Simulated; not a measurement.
Program: an electronic-structure code.

Input file:

```yaml
crystal:
  periodic: [false, false, false]
  atoms:
    - { symbol: F, position_ang: [0.656421, -1.89127, 0.510876] }
    - { symbol: C, position_ang: [0.703414, -0.519803, 0.311751] }
    - { symbol: F, position_ang: [1.985149, -0.059391, 0.572489] }
    - { symbol: C, position_ang: [-0.11102, 0.110814, -0.873316] }
    - { symbol: C, position_ang: [-0.934543, 0.677149, 0.05246] }
    - { symbol: O, position_ang: [-0.356429, 0.216335, 1.283541] }
    - { symbol: H, position_ang: [-0.020265, 0.081715, -1.96548] }
    - { symbol: H, position_ang: [0.806421, -1.79127, 0.510876] }
magnetization:
  spin_polarized: true
basis:
  gaussian: { orbitals: STO-3G }
hamiltonian:
  xc: pbe
  dispersion: d4
neb:
  order_check: false
  images: 9
  f_tol: 0.05
  max_iterations: 8
  optimiser: lbfgs
  climbing: true
  final_atoms:
    - { symbol: F, position_ang: [0.65288949, -1.70972683, 0.61798577] }
    - { symbol: C, position_ang: [0.49565685, -0.39681884, 0.20269166] }
    - { symbol: F, position_ang: [1.56769658, 0.35114954, 0.69704464] }
    - { symbol: C, position_ang: [-0.16240947, -0.01840973, -1.10487294] }
    - { symbol: C, position_ang: [-1.31327333, 0.63269873, -0.66015297] }
    - { symbol: O, position_ang: [-0.85534017, 0.19599286, 0.93816025] }
    - { symbol: H, position_ang: [0.23073888, -0.20184654, -2.11233855] }
    - { symbol: H, position_ang: [-0.52385783, 1.08976081, 1.36568214] }
  initial_path: idpp
```

Launched with:

```bash
$ dft run input.yaml --threads 1 --pin off --max-ram 2048MiB --backend cpu --events-out ev --progress --plain --runs-dir out
```

Is this a sound run?

The last atom was typed 0.18 Å from the first. The program accepted the input, but its numbers aren't properties of this system. The calculation hadn't finished when its time ran out.

```
WARN: NEB end point (image 0): max|allowed force component| = 2.553e3 eV/Å (the criterion of neb.relax_end_points is 1.000e-2). That is over neb.f_tol: it is no minimum, so the barrier can be far off. Relax it first
NEB end point (image 10): max|allowed force component| = 8.243e-3 eV/Å (the criterion of neb.relax_end_points is 1.000e-2)
NEB iter   1: max|band force component| = 7.811e1 eV/Å  barrier→ = 0.0000 eV  barrier← = 329.7994 eV  Δτ_max = 0.2000 Å  (758 SCF iters)
NEB iter   2: max|band force component| = 1.454e1 eV/Å  barrier→ = 0.0000 eV  barrier← = 329.7994 eV  Δτ_max = 0.0512 Å  (339 SCF iters)
NEB iter   3: max|band force component| = 9.475e0 eV/Å  barrier→ = 0.0000 eV  barrier← = 329.7994 eV  Δτ_max = 0.1062 Å  (341 SCF iters)
Error: SIGTERM received: run cancelled behind 516 evaluations of the mean field
```

The PBE-D4/STO-3G path search behind this (8 atoms in its input) was stopped at its time limit after 90 s of wall time on one thread of Intel Xeon 6975P-C (Granite Rapids), with a peak memory of 0.14 GiB. The host was shared with other jobs. The program was a development build.
